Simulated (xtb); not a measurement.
**C4H9NO (SMILES C/N=C/CCO): GFN2-xTB**

Aim: the vertical singlet–triplet gap of C4H9NO at GFN2-xTB, from 2 runs. 

The results are computed with xtb 6.7.1.

10 further runs of the same task are left out: 10 set aside as unsound or not needed.

## (1) The molecule

C4H9NO: 15 atoms, total charge 0, spin state singlet. As SMILES, `C/N=C/CCO`. The coordinates come from a GFN2-xTB relaxation. This is one conformer, not always the lowest.

Bond lengths: C1–N2 1.428 Å, N2–C3 1.252 Å, C3–C4 1.492 Å, C4–C5 1.528 Å, C5–O6 1.410 Å, C1–H7 1.090 Å, C1–H8 1.091 Å, C1–H9 1.100 Å, C3–H10 1.103 Å, C4–H11 1.089 Å, C4–H12 1.093 Å, C5–H13 1.100 Å, C5–H14 1.101 Å, O6–H15 0.963 Å. Some angles: C1–N2–C3 120.8°, N2–C3–C4 121.4°, C3–C4–C5 111.5°, C4–C5–O6 108.6°, N2–C1–H7 108.1°, N2–C1–H8 108.3°, N2–C1–H9 113.7°, N2–C3–H10 122.9°, C4–C3–H10 115.7°, C3–C4–H11 108.8°.

## (2) Energy and gradient at GFN2-xTB

The input, xtb.inp:

```
$chrg 0
$spin 0
$end
```

The input, mol.coord:

```
$coord
      1.635085529332     -4.825566837322      0.491290997880  c
      0.145149863633     -2.898518621735     -0.668585102893  n
      0.771934224648     -0.622570271758     -0.507070211021  c
     -0.756438470426      1.412967120644     -1.720255485769  c
     -1.129262537554      3.655920852485      0.058090181071  c
     -2.530966890495      2.841883529780      2.172107899429  o
      0.438208591039     -5.843486711613      1.824530573326  h
      2.220144737517     -6.156444255112     -0.969920830725  h
      3.312330848505     -4.102500930256      1.481809843364  h
      2.473386935478      0.013379260962      0.514855882654  h
     -2.583520174021      0.636875498521     -2.263419465771  h
      0.225614402019      2.076563346568     -3.412750894768  h
     -2.138470774410      5.170158396147     -0.947130733662  h
      0.723103701588      4.392876246566      0.654468848742  h
     -2.806299986853      4.248425581600      3.291978498143  h
$end
```

Launch:

```sh
xtb --grad --gfn 2 --json -I xtb.inp -- mol.coord | tee mol.out
```

Output:

```text
* xtb version 6.7.1
[...]
          :  # basis functions                  33          :
[...]
          :  # electrons                        36          :
[...]
          :  Hamiltonian                  GFN2-xTB          :
[...]
          :  net charge                          0          :
          :  unpaired electrons                  0          :
[...]
   *** convergence criteria satisfied after 10 iterations ***
[...]
         ::                     SUMMARY                     ::
         :::::::::::::::::::::::::::::::::::::::::::::::::::::
         :: total energy             -20.103165598734 Eh    ::
         :: gradient norm              0.000263553466 Eh/a0 ::
         :: HOMO-LUMO gap              3.891869710798 eV    ::
         ::.................................................::
         :: SCC energy               -20.347976796625 Eh    ::
         :: -> isotropic ES            0.032330719246 Eh    ::
         :: -> anisotropic ES          0.004049012904 Eh    ::
         :: -> anisotropic XC          0.013001288155 Eh    ::
         :: -> dispersion             -0.007617069127 Eh    ::
         :: repulsion energy           0.244811197891 Eh    ::
         :: add. restraining           0.000000000000 Eh    ::
         :: total charge              -0.000000000000 e     ::
         :::::::::::::::::::::::::::::::::::::::::::::::::::::
[...]
        18        2.0000           -0.3640923              -9.9075 (HOMO)
        19                         -0.2210688              -6.0156 (LUMO)
[...]
     #   Z          covCN         q      C6AA      α(0)
     1   6 c        3.719    -0.023    21.111     6.563
     2   7 n        1.825    -0.220    26.624     7.646
     3   6 c        2.854     0.088    26.036     8.363
     4   6 c        3.808    -0.070    21.838     6.652
     5   6 c        3.675     0.093    19.259     6.288
     6   8 o        1.656    -0.437    21.586     6.272
     7   1 h        0.924     0.055     2.262     2.352
     8   1 h        0.924     0.051     2.311     2.377
     9   1 h        0.923     0.014     2.834     2.633
    10   1 h        0.923    -0.002     3.087     2.748
    11   1 h        0.925     0.078     2.003     2.213
    12   1 h        0.924     0.052     2.290     2.366
    13   1 h        0.923     0.018     2.760     2.598
    14   1 h        0.923     0.017     2.774     2.605
[...]
molecular dipole:
                 x           y           z       tot (Debye)
 q only:        0.210       0.552      -0.080
   full:        0.569       0.976       0.130       2.890
molecular quadrupole (traceless):
[...]
          | TOTAL ENERGY              -20.103165598734 Eh   |
          | GRADIENT NORM               0.000263553466 Eh/α |
          | HOMO-LUMO GAP               3.891869710798 eV   |
           -------------------------------------------------
[...]
```

Standard error:

```text
normal termination of xtb
```

Run time: 0.034 s. Hardware: 1 thread of Intel Xeon 6975P-C (Granite Rapids), shared host.

## (3) The triplet, same level

The input, start.xyz:

```xyz
15
C4H9NO
C      0.86525000    -2.55358000     0.25998000
N      0.07681000    -1.53383000    -0.35380000
C      0.40849000    -0.32945000    -0.26833000
C     -0.40029000     0.74771000    -0.91032000
C     -0.59758000     1.93463000     0.03074000
O     -1.33933000     1.50386000     1.14943000
H      0.23189000    -3.09224000     0.96550000
H      1.17485000    -3.25785000    -0.51326000
H      1.75281000    -2.17095000     0.78414000
H      1.30886000     0.00708000     0.27245000
H     -1.36714000     0.33702000    -1.19775000
H      0.11939000     1.09887000    -1.80595000
H     -1.13163000     2.73593000    -0.50120000
H      0.38265000     2.32461000     0.34633000
H     -1.48503000     2.24817000     1.74204000
```

Launch:

```sh
xtb start.xyz --gfn 2 --json --grad --uhf 2 > run.log
```

Output:

```text
* xtb version 6.7.1
[...]
          :  # basis functions                  33          :
[...]
          :  # electrons                        36          :
[...]
          :  Hamiltonian                  GFN2-xTB          :
[...]
          :  net charge                          0          :
          :  unpaired electrons                  2          :
[...]
   *** convergence criteria satisfied after 10 iterations ***
[...]
         ::                     SUMMARY                     ::
         :::::::::::::::::::::::::::::::::::::::::::::::::::::
         :: total energy             -19.934042417878 Eh    ::
         :: gradient norm              0.183525527844 Eh/a0 ::
         :: HOMO-LUMO gap              6.730160420048 eV    ::
         ::.................................................::
         :: SCC energy               -20.178853615776 Eh    ::
         :: -> isotropic ES            0.031354847979 Eh    ::
         :: -> anisotropic ES          0.006493864980 Eh    ::
         :: -> anisotropic XC          0.007001809692 Eh    ::
         :: -> dispersion             -0.007529846961 Eh    ::
         :: repulsion energy           0.244811197897 Eh    ::
         :: add. restraining           0.000000000000 Eh    ::
         :: total charge               0.000000000000 e     ::
         :::::::::::::::::::::::::::::::::::::::::::::::::::::
[...]
        19        1.0000           -0.1888953              -5.1401 (HOMO)
        20                          0.0584336               1.5901 (LUMO)
[...]
     #   Z          covCN         q      C6AA      α(0)
     1   6 C        3.719    -0.033    21.277     6.588
     2   7 N        1.825    -0.145    24.927     7.398
     3   6 C        2.854    -0.066    29.645     8.924
     4   6 C        3.808    -0.050    21.464     6.595
     5   6 C        3.675     0.088    19.344     6.302
     6   8 O        1.656    -0.435    21.543     6.266
     7   1 H        0.924     0.051     2.313     2.378
     8   1 H        0.924     0.047     2.357     2.401
     9   1 H        0.923     0.069     2.098     2.265
    10   1 H        0.923     0.081     1.972     2.196
    11   1 H        0.925     0.063     2.161     2.299
    12   1 H        0.924     0.026     2.641     2.542
    13   1 H        0.923     0.012     2.856     2.643
    14   1 H        0.923     0.011     2.871     2.650
[...]
molecular dipole:
                 x           y           z       tot (Debye)
 q only:        0.503       0.170       0.142
   full:        0.645       0.488       0.237       2.142
molecular quadrupole (traceless):
[...]
          | TOTAL ENERGY              -19.934042417878 Eh   |
          | GRADIENT NORM               0.183525527844 Eh/α |
          | HOMO-LUMO GAP               6.730160420048 eV   |
           -------------------------------------------------
[...]
```

Standard error:

```text
normal termination of xtb
```

Run time: 0.038 s. Hardware: 1 thread of Intel Xeon 6975P-C (Granite Rapids), shared host.

## (4) Summary of results

At GFN2-xTB:

```
                                        quantity          value
                           singlet: total energy   -20.10317 Eh
                          singlet: dipole moment         2.89 D
                            singlet: HOMO energy       -9.91 eV
                            singlet: LUMO energy       -6.02 eV
                          singlet: HOMO–LUMO gap        3.89 eV
                      singlet: dispersion energy  -20.00 kJ/mol
               singlet: largest force on an atom     0.006 eV/Å
         singlet: mean polarisability (D4 model)     63.0 bohr³
                           triplet: total energy   -19.93404 Eh
                          triplet: dipole moment         2.14 D
            triplet: HOMO energy (partly filled)       -5.14 eV
                            triplet: LUMO energy        1.59 eV
                      triplet: dispersion energy  -19.77 kJ/mol
               triplet: largest force on an atom     6.728 eV/Å
         triplet: mean polarisability (D4 model)     62.8 bohr³
vertical energy of the triplet above the singlet       4.602 eV
```

In words: The method runs without spin polarisation, so open shells lack the exchange term that lowers high spin: such gaps come out too high and can have the wrong sign. At this shape the triplet lies 4.60 eV (444 kJ/mol) above the singlet. Mulliken charges (triplet) run from -0.44 on O6 to +0.28 on H15.
